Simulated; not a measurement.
System: body-centred tetragonal In. Method: r²SCAN (PAW).

Run with plane-wave cutoff 600 eV, 28×28×28 k mesh, Fermi–Dirac smearing of a width set by the program, scalar-relativistic PAW data made under PBE.

Computed at the level's own relaxed cell.

Hill averages of the elastic tensor: K = 41.8 GPa, G = 4.3 GPa. Volume 26.263 Å³/atom, mean atomic mass 114.818 u.

Problem. Work out the density, the sound velocities of a polycrystal and the elastic Debye temperature at this level.

Solution. ρ = 1.66054 × 114.818/26.263 = 7.260 g/cm³. v_l = √[(K + 4G/3)/ρ] = 2.559 km/s and v_t = √(G/ρ) = 0.770 km/s. The mean follows from 3/v_m³ = 1/v_l³ + 2/v_t³: v_m = 0.877 km/s. Θ_D = (ħ/k_B) v_m (6π²/V)^(1/3) = 76.38 K Å s/km × 0.877 × 1.3113 Å⁻¹ = 88 K, counting all atoms of the cell.
